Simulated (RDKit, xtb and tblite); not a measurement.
Torsional profile of SMILES C(CCCC)C (C₆H₁₄), singlet. Scanned: dihedral C1–C2–C3–C4 and dihedral C2–C3–C4–C5; all other coordinates were relaxed at GFN2-xTB. Points at φ and −φ are mirror images. Heavy atoms are numbered in the order of the SMILES CCCCCC, hydrogens after them in the order of the atoms that carry them; the mirror image has the same energies with the sign of each dihedral reversed.

Levels of theory: GFN2-xTB (xtb and tblite); MMFF94 // GFN2-xTB (RDKit); UFF // GFN2-xTB (RDKit).

Energies in kcal/mol at chosen points (x: dihedral C1–C2–C3–C4 (°); y: dihedral C2–C3–C4–C5 (°)), relative to x = 180, y = 180:

```
method    (-30, -150)  (150, 30)  (90, -120)  (-30, -60)  (0, 120)  (-60, 60)  (90, 90)
--------  -----------  ---------  ----------  ----------  --------  ---------  --------
GFN2-xTB          4.4        4.5         3.8         4.2       8.3        4.6       2.3
MMFF94            5.5        5.6         6.2         5.4      11.2        6.1       4.3
UFF               7.7        7.9         6.3         9.5      15.2        9.8       4.2
```
